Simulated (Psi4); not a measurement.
**C2H2Cl2 (trans-1,2-dichloroethylene) at HSE06/def2-SVPD**

What is the vertical ionisation energy of C2H2Cl2 (trans-1,2-dichloroethylene) at HSE06/def2-SVPD? 

The results are computed with Psi4 1.11.

### 1 The system as given

The species is C2H2Cl2 (6 atoms), meant as a singlet with charge 0. SMILES: `Cl/C=C/Cl`. The shape is that of a PBE0-D4/def2-TZVP optimisation.

Bond lengths: Cl1–C2 1.714 Å, C2–C3 1.322 Å, C3–Cl4 1.714 Å, C2–H5 1.082 Å, C3–H6 1.082 Å. Angles: Cl1–C2–C3 121.7°, C2–C3–Cl4 121.7°, Cl1–C2–H5 114.9°, C3–C2–H5 123.4°, C2–C3–H6 123.4°, Cl4–C3–H6 114.9°.

### 2 Energy and gradient at HSE06/def2-SVPD

File input.json:

```json
{
 "schema_name": "qcschema_input",
 "schema_version": 1,
 "molecule": {
  "schema_name": "qcschema_molecule",
  "schema_version": 2,
  "symbols": ["Cl", "C", "C", "Cl", "H", "H"],
  "geometry": [3.26213972, -0.50595527, 2.324571, 1.15940367, -0.4443691, -0.1379689, -1.15942257, 0.4443502, 0.13793111, -3.26219641, 0.50595527, -2.32451431, 1.87855784, -1.18102214, -1.90376679, -1.87848225, 1.18100324, 1.90376679],
  "molecular_charge": 0,
  "molecular_multiplicity": 1,
  "fix_symmetry": "c1",
  "fix_com": true,
  "fix_orientation": true
 },
 "driver": "gradient",
 "model": {
  "method": "hse06",
  "basis": "def2-SVPD"
 },
 "keywords": {
  "puream": true,
  "e_convergence": 1e-09,
  "d_convergence": 1e-08,
  "scf_type": "pk",
  "dft_radial_points": 99,
  "dft_spherical_points": 590
 }
}
```

Launch:

```sh
$ psi4 --qcschema input.json -n 1 --memory 1600MB
```

stdout:

```text
[...]
  Running in c1 symmetry.
[...]
  Nuclear repulsion =  176.654995028988395
[...]
  Multiplicity = 1
[...]
  Nalpha       = 24
  Nbeta        = 24
[...]
    Number of basis functions: 110
[...]
   @RKS iter   1:  -996.94436519593842    8.49737e-02   4.86947e-03 ADIIS/DIIS
[...]
   @RKS iter  10:  -997.10271452582538   -4.96811e-11   7.44456e-09 DIIS
[...]
    Orbital Energies [Eh]
    ---------------------
    Doubly Occupied:
       1A   -101.707329     2A   -101.707256     3A    -10.299175
       4A    -10.298132     5A     -9.547129     6A     -9.547090
       7A     -7.286874     8A     -7.286868     9A     -7.277303
      10A     -7.277294    11A     -7.276830    12A     -7.276825
      13A     -0.921365    14A     -0.886567    15A     -0.743677
      16A     -0.600798    17A     -0.503601    18A     -0.492276
      19A     -0.418634    20A     -0.407207    21A     -0.359533
      22A     -0.333048    23A     -0.328079    24A     -0.260141
[...]
  @RKS Final Energy:  -997.10271452582538
   => Energetics <=
    Nuclear Repulsion Energy =            176.6549950289883952
    One-Electron Energy =               -1724.3970984589614091
    Two-Electron Energy =                 602.5233391479927150
    DFT Exchange-Correlation Energy =     -51.8839502438451348
    Empirical Dispersion Energy =           0.0000000000000000
    VV10 Nonlocal Energy =                  0.0000000000000000
    Total Energy =                       -997.1027145258253768
[...]
 Multipole Moments:
 ------------------------------------------------------------------------------------
     Multipole            Electronic (a.u.)      Nuclear  (a.u.)        Total (a.u.)
 ------------------------------------------------------------------------------------
 L = 1.  Multiply by 2.5417464519 to convert [e a0] to [Debye]
 Dipole X            :          0.0009790           -0.0010015           -0.0000225
 Dipole Y            :          0.0001351           -0.0001323            0.0000028
 Dipole Z            :         -0.0007719            0.0007370           -0.0000349
 Magnitude           :                                                    0.0000416
[...]
  -Total Gradient:
     Atom            X                  Y                   Z
    ------   -----------------  -----------------  -----------------
       1       -0.004063757827     0.000260357108    -0.004242873922
       2       -0.004505358816     0.001378049309    -0.000736314937
       3        0.004496814103    -0.001377632878     0.000728119661
       4        0.004070006516    -0.000260660237     0.004251028670
       5       -0.002118209604     0.002190544703     0.005276124870
       6        0.002120504053    -0.002190658242    -0.005276086249
[...]
```

The result, in JSON:

```text
{
 "driver": "gradient",
 "model": {
  "method": "hse06",
  "basis": "def2-SVPD"
 },
 "success": true,
 "return_result": [-0.004063757827038911, 0.0002603571078976354, -0.004242873921872448, -0.004505358816125793, 0.0013780493090475993, -0.0007363149374376918, 0.004496814102846469, -0.0013776328779457336, 0.0007281196613246055, 0.004070006516296271, -0.00026066023722030873, 0.0042510286700436495, -0.002118209603854976, 0.002190544702578484, 0.0052761248702435926, 0.0021205040525595215, -0.002190658241710247, -0.00527608624904638],
 "properties": {
  "calcinfo_nbasis": 110,
  "calcinfo_nmo": 110,
  "calcinfo_nalpha": 24,
  "calcinfo_nbeta": 24,
  "calcinfo_natom": 6,
  "nuclear_repulsion_energy": 176.6549950289884,
  "return_energy": -997.1027145258254,
  "return_gradient": [-0.004063757827038911, 0.0002603571078976354, -0.004242873921872448, -0.004505358816125793, 0.0013780493090475993, -0.0007363149374376918, 0.004496814102846469, -0.0013776328779457336, 0.0007281196613246055, 0.004070006516296271, -0.00026066023722030873, 0.0042510286700436495, -0.002118209603854976, 0.002190544702578484, 0.0052761248702435926, 0.0021205040525595215, -0.002190658241710247, -0.00527608624904638],
  "scf_one_electron_energy": -1724.3970984589614,
  "scf_two_electron_energy": 602.5233391479927,
  "scf_xc_energy": -51.883950243845135,
  "scf_dipole_moment": [-2.2543381807293983e-05, 2.779125943264127e-06, -3.4901963598343855e-05],
  "scf_total_energy": -997.1027145258254,
  "scf_total_gradient": [-0.004063757827038911, 0.0002603571078976354, -0.004242873921872448, -0.004505358816125793, 0.0013780493090475993, -0.0007363149374376918, 0.004496814102846469, -0.0013776328779457336, 0.0007281196613246055, 0.004070006516296271, -0.00026066023722030873, 0.0042510286700436495, -0.002118209603854976, 0.002190544702578484, 0.0052761248702435926, 0.0021205040525595215, -0.002190658241710247, -0.00527608624904638],
  "scf_iterations": 10
 }
}
```

It took 29 s on 1 thread of Intel Xeon 6975P-C (Granite Rapids), shared host; peak memory 0.67 GiB.

### 3 The doublet cation: the energy at UHSE06/def2-SVPD

File c2h2cl2.xyz:

```xyz
6
C2H2Cl2
Cl     1.726250    -0.267740     1.230110
C      0.613530    -0.235150    -0.073010
C     -0.613540     0.235140     0.072990
Cl    -1.726280     0.267740    -1.230080
H      0.994090    -0.624970    -1.007430
H     -0.994050     0.624960     1.007430
```

File c2h2cl2.py:

```python
import psi4

psi4.set_memory('1600 MB')
psi4.set_num_threads(1)
psi4.core.set_output_file('output.dat', False)

with open('c2h2cl2.xyz') as f:
    atoms = ''.join(f.readlines()[2:])
molecule = psi4.geometry('1 2\n' + atoms + 'symmetry c1\nno_reorient\nno_com')

options = {'reference': 'uks', 'puream': True, 'e_convergence': 1e-09, 'd_convergence': 1e-08, 'scf_type': 'pk', 'dft_radial_points': 99, 'dft_spherical_points': 590, 'maxiter': 100}
psi4.set_options(options)

E, wfn = psi4.energy('hse06/def2-SVPD', return_wfn=True)
psi4.oeprop(wfn, 'MAYER_INDICES', 'MULLIKEN_CHARGES', 'QUADRUPOLE')
print('E =', round(E, 9))
```

Launch:

```sh
$ python c2h2cl2.py
```

output.dat, shortened:

```text
[...]
  Running in c1 symmetry.
[...]
  Nuclear repulsion =  176.654994773692749
[...]
  Multiplicity = 2
[...]
  Nalpha       = 24
  Nbeta        = 23
[...]
    Number of basis functions: 110
[...]
   @UKS iter   1:  -996.63020607011094    3.99133e-01   4.17351e-03 ADIIS/DIIS
[...]
   @UKS iter  13:  -996.74871249261730   -1.01181e-11   2.80913e-09 DIIS
[...]
   @S^2 Observed:                7.532813956E-01
[...]
  @UKS Final Energy:  -996.74871249261730
   => Energetics <=
    Nuclear Repulsion Energy =            176.6549947736927493
    One-Electron Energy =               -1712.4285047497769483
    Two-Electron Energy =                 590.6291136117292808
    DFT Exchange-Correlation Energy =     -51.6043161282624538
    Empirical Dispersion Energy =           0.0000000000000000
    VV10 Nonlocal Energy =                  0.0000000000000000
    Total Energy =                       -996.7487124926173010
[...]
 Multipole Moments:
 ------------------------------------------------------------------------------------
     Multipole            Electronic (a.u.)      Nuclear  (a.u.)        Total (a.u.)
 ------------------------------------------------------------------------------------
 L = 1.  Multiply by 2.5417464519 to convert [e a0] to [Debye]
 Dipole X            :          0.0009715           -0.0010016           -0.0000301
 Dipole Y            :          0.0001290           -0.0001323           -0.0000032
 Dipole Z            :         -0.0007564            0.0007370           -0.0000194
 Magnitude           :                                                    0.0000359
 L = 2.  Multiply by 1.3450342976 to convert [e a0^2] to [Debye ang]
 Quadrupole XX       :       -402.1920937          385.0077181          -17.1843756
 Quadrupole XY       :         64.9157683          -66.7368475           -1.8210792
[...]
  Mulliken Charges: (a.u.)
   Center  Symbol    Alpha    Beta     Spin     Total
       1    CL     8.68803  8.42428  0.26375 -0.11231
       2     C     2.88933  2.63657  0.25276  0.47411
       3     C     2.88929  2.63654  0.25275  0.47417
       4    CL     8.68804  8.42428  0.26375 -0.11232
       5     H     0.42266  0.43917 -0.01650  0.13817
       6     H     0.42266  0.43916 -0.01651  0.13818
   Total alpha = 24.00000, Total beta = 23.00000, Total charge =  1.00000
  Mayer Bond Indices:
[...]
```

The script printed:

```text
E = -996.748712493
```

Run time: 34 s. Hardware: 1 thread of Intel Xeon 6975P-C (Granite Rapids), shared host; peak memory 0.67 GiB.

### 4 What came out

At HSE06/def2-SVPD:

| quantity | value |
| --- | --- |
| singlet C2H2Cl2: total energy | -997.10271 Eh |
| singlet C2H2Cl2: dipole moment | 0.00 D |
| singlet C2H2Cl2: HOMO energy | -7.08 eV |
| singlet C2H2Cl2: LUMO energy | -1.12 eV |
| singlet C2H2Cl2: HOMO–LUMO gap | 5.96 eV |
| singlet C2H2Cl2: largest force on an atom | 0.313 eV/Å |
| doublet cation: total energy | -996.74871 Eh |
| doublet cation: HOMO energy (highest over α and β) | -14.24 eV |
| doublet cation: LUMO energy (lowest over α and β) | -12.20 eV |
| doublet cation: ⟨S²⟩ | 0.753 |
| vertical ionisation energy (to the doublet cation) | 9.633 eV |

In words: Removing an electron at fixed nuclei costs 9.63 eV (222 kcal/mol). The largest force (singlet C2H2Cl2) is 0.31 eV/Å: the shape isn't a stationary point for this species at this level. The negative HOMO energy of the first species, 7.08 eV, lies 2.55 eV below that difference. Mulliken charges (doublet cation) run from -0.11 on Cl4 to +0.47 on C3; in a basis this large or diffuse they mean little.
